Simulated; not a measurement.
**Molecular dynamics, step by step**

CH₄N₂S, closed shell, PBE0-D4/def2-SVP. Settings (timestep in fs, temperature in K; T counts 18 degrees of freedom):

```yaml
hamiltonian: {xc: pbe0, dispersion: d4}
md: {n_steps: 80, timestep: 0.5, temperature: 500, ensemble: nve, seed: 321, initial_velocities: maxwell_boltzmann}
```

Start, the saddle point found with PBE0-D4 in triple zeta (not stationary at another level):

H1  (-0.205, -1.349, 0.755)
N2  (-0.094, -1.033, -0.548)
C3  (-0.031, 0.117, 0.099)
S4  (0.125, 1.735, -0.539)
N5  (-0.135, -0.167, 1.383)
H6  (-0.504, -1.087, -1.470)
H7  (0.538, 1.367, -1.762)
H8  (0.306, 0.416, 2.083)
(Å)

```
step  time (fs)  potential energy less the start (meV)  kinetic energy (meV)  T (K)
   0       0.00                                    0.0                 387.8    500
   5       2.50                                  126.7                 264.3    341
  10       5.00                                   43.5                 345.1    445
  15       7.50                                   45.7                 346.8    447
  20      10.00                                 -591.5                 979.5   1263
  25      12.50                                 -973.5                1364.6   1760
  30      15.00                                -1161.9                1546.3   1994
  35      17.50                                 -567.3                 959.1   1237
  40      20.00                                 -944.2                1329.3   1714
  45      22.50                                 -726.2                1122.3   1447
  50      25.00                                -1105.4                1489.3   1920
  55      27.50                                 -590.7                 981.4   1265
  60      30.00                                 -782.1                1163.3   1500
  65      32.50                                 -405.7                 795.7   1026
  70      35.00                                 -587.0                 975.9   1258
  75      37.50                                 -545.4                 935.0   1206
  80      40.00                                 -952.8                1333.7   1720
```

Step 10, positions (Å) and forces (eV/Å):

```csv
atom,x,y,z,Fx,Fy,Fz
H1,-0.155,-1.382,0.724,-0.222,-0.142,-0.905
N2,-0.086,-1.043,-0.560,-0.576,-0.416,0.041
C3,-0.041,0.104,0.119,0.081,0.677,-0.769
S4,0.121,1.747,-0.548,0.058,-0.316,-0.004
N5,-0.132,-0.167,1.387,0.416,0.003,1.160
H6,-0.690,-1.129,-1.405,0.672,0.198,0.699
H7,0.765,1.392,-1.691,-0.180,-0.038,0.201
H8,0.318,0.408,2.111,-0.249,0.034,-0.423
```

Step 20, positions (Å) and forces (eV/Å):

```
atom       x       y       z      Fx      Fy      Fz
  H1  -0.157  -1.476   0.449  -0.390  -1.617  -2.009
  N2  -0.084  -1.059  -0.564   0.524  -0.045   1.075
  C3  -0.049   0.104   0.130   0.320   1.196   1.775
  S4   0.117   1.756  -0.556   0.293  -0.766  -0.191
  N5  -0.124  -0.170   1.404   0.918   1.480   0.598
  H6  -0.783  -1.144  -1.276  -0.560  -0.276  -0.559
  H7   0.951   1.408  -1.586  -0.369   0.059   0.279
  H8   0.308   0.468   2.107  -0.736  -0.031  -0.968
```

Step 30, positions (Å) and forces (eV/Å):

| atom | x | y | z | Fx | Fy | Fz |
| --- | --- | --- | --- | --- | --- | --- |
| H1 | -0.238 | -1.971 | -0.006 | 0.949 | 2.431 | -0.260 |
| N2 | -0.081 | -1.066 | -0.575 | -1.945 | -1.739 | -1.656 |
| C3 | -0.052 | 0.117 | 0.172 | -0.125 | -2.353 | 1.710 |
| S4 | 0.115 | 1.760 | -0.565 | -0.314 | -0.749 | 0.399 |
| N5 | -0.108 | -0.156 | 1.422 | 0.405 | 1.061 | 0.094 |
| H6 | -0.904 | -1.175 | -1.206 | 0.985 | 0.884 | -0.165 |
| H7 | 1.073 | 1.429 | -1.435 | 0.232 | -0.175 | -0.369 |
| H8 | 0.211 | 0.602 | 2.012 | -0.187 | 0.639 | 0.248 |

Last step (80):

| atom | x (Å) | y (Å) | z (Å) |
| --- | --- | --- | --- |
| H1 | -0.0290 | -1.8803 | -0.6476 |
| N2 | -0.1665 | -0.9161 | -0.7258 |
| C3 | -0.0670 | -0.0228 | 0.3316 |
| S4 | 0.0848 | 1.6505 | -0.5878 |
| N5 | -0.0337 | -0.0105 | 1.5482 |
| H6 | -0.0837 | -0.6604 | -1.7097 |
| H7 | 1.3676 | 1.4312 | -0.8873 |
| H8 | 0.1878 | 1.0263 | 1.7920 |

The run took about 120 s on 2 CPU threads of an Arm Neoverse V2 (shared host).
